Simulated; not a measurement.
# CH6NSi: rigid scan of one bond length in Python

Wanted for CH6NSi: a rigid scan of one bond length. SMILES: C[SiH]N.

Computed with an electronic-structure code, driven from Python. Level of theory: r2SCAN0/def2-SVP.

## (1) The structure

Bond lengths: C1–Si2 1.779 Å, Si2–N3 1.695 Å, C1–H4 1.051 Å, C1–H5 1.129 Å, C1–H6 1.146 Å, Si2–H7 1.492 Å, N3–H8 1.071 Å, N3–H9 1.050 Å. Angles: C1–Si2–N3 110.1°, C1–Si2–H7 111.4°, N3–Si2–H7 106.9°, Si2–C1–H4 113.6°, Si2–C1–H5 114.0°, Si2–C1–H6 113.3°, H4–C1–H5 104.0°, H4–C1–H6 108.3°, H5–C1–H6 102.7°, Si2–N3–H8 107.1°, Si2–N3–H9 111.9°, H8–N3–H9 104.0°.

ch6nsi.xyz, read by the script:

```xyz
9

C    -0.64330    0.75820   -0.82610
Si    0.75310    0.12310    0.07380
N     0.25090   -1.08110    1.15640
H    -1.13900    0.03130   -1.40180
H    -0.38100    1.56370   -1.57190
H    -1.41560    1.27650   -0.15730
H     1.75060   -0.50480   -0.84140
H     1.13570   -1.53850    1.55080
H    -0.22290   -0.67480    2.00040
```

## (2) The code

Contents of ch6nsi.py:

```python
'''Potential curve of CH6NSi along one bond.'''

import warnings

import dft as az
import numpy as np

BASIS = 'def2-SVP'
FUNCTIONAL = 'R2SCAN0'


def main() -> None:
    warnings.simplefilter('ignore', az.DeckWarning)

    molecule = az.Crystal.molecule_from_extxyz('ch6nsi.xyz')

    symbols = [site.symbol for site in molecule.cartesian_sites]
    start = np.array([site.position_ang for site in molecule.cartesian_sites])
    axis = (start[4] - start[0]) / np.linalg.norm(start[4] - start[0])
    moving = [4]
    lengths, energies = [0.993, 1.038, 1.084, 1.129, 1.174, 1.219, 1.264, 1.332], []
    for length in lengths:
        xyz = start.copy()
        xyz[moving] += (length - np.linalg.norm(start[4] - start[0])) * axis
        point = az.Crystal.molecule()
        for symbol, place in zip(symbols, xyz):
            point = point.atom(symbol, place.tolist())
        calc = point.calculation()
        calc = calc.basis(gaussian=BASIS)
        calc = calc.functional(FUNCTIONAL)
        calc = calc.spin('collinear', total=1)
        r = calc.run().report
        energies.append(r['free_energy_ev'])
        print(f'r = {length:6.3f} A  E = {energies[-1]:.5f} eV  <S^2> = {abs(r["mean_field"]["state"]["spin_squared"]):.3f}')

    # quartic fit about the minimum
    fit = np.polynomial.Polynomial.fit(lengths, np.array(energies) - min(energies), 4).convert()
    roots = [r.real for r in fit.deriv().roots() if abs(r.imag) < 1e-9 and fit.deriv(2)(r.real) > 0]
    r_e = min(roots, key=lambda r: abs(r - lengths[int(np.argmin(energies))]))
    print(f'minimum of the fit at {r_e:.4f} A, force constant {fit.deriv(2)(r_e):.2f} eV/A^2')


if __name__ == '__main__':
    main()
```

## (3) The run

Started as:

```console
$ python ch6nsi.py
```

Standard output:

```text
r =  0.993 A  E = -10494.29323 eV  <S^2> = 0.753
r =  1.038 A  E = -10494.45756 eV  <S^2> = 0.753
r =  1.084 A  E = -10494.52501 eV  <S^2> = 0.753
r =  1.129 A  E = -10494.51476 eV  <S^2> = 0.753
r =  1.174 A  E = -10494.44647 eV  <S^2> = 0.753
r =  1.219 A  E = -10494.33380 eV  <S^2> = 0.753
r =  1.264 A  E = -10494.18757 eV  <S^2> = 0.753
r =  1.332 A  E = -10493.92142 eV  <S^2> = 0.753
minimum of the fit at 1.0992 A, force constant 34.18 eV/A^2
```

Run time: 55 s. Hardware: 1 thread of Arm Neoverse V1, shared host; peak memory 0.28 GiB.

## (4) Run by run

One row for each of the 8 runs:

| run | distance (Å) | energy from run 3 (eV) | <S²> | SCF cycles | CPU time (s) |
| --- | --- | --- | --- | --- | --- |
| 1 | 0.99 | 0.2318 | 0.75 | 19 | 6.8 |
| 2 | 1.04 | 0.0674 | 0.75 | 19 | 6.8 |
| 3 | 1.08 | 0.0000 | 0.75 | 19 | 6.7 |
| 4 | 1.13 | 0.0102 | 0.75 | 19 | 6.5 |
| 5 | 1.17 | 0.0785 | 0.75 | 19 | 6.6 |
| 6 | 1.22 | 0.1912 | 0.75 | 20 | 6.5 |
| 7 | 1.26 | 0.3374 | 0.75 | 20 | 6.8 |
| 8 | 1.33 | 0.6036 | 0.75 | 20 | 7 |

## (5) What came out

```
                        quantity     value
bond length at the fit's minimum  1.0992 Å
                   runs compared         8
                 range of energy  0.604 eV
      lowest point, distance (Å)      1.08
```

The curve has its lowest point inside the range, at 1.08. The ends stand 0.232 and 0.604 eV above it. The distance scanned is the script's pair 0, 4. Caveats:
- The rest of the molecule is held rigid at a force-field or estimated start geometry, and the basis set is modest; single-reference methods fail as a bond breaks.
- The species is open-shell (spin multiplicity 2).
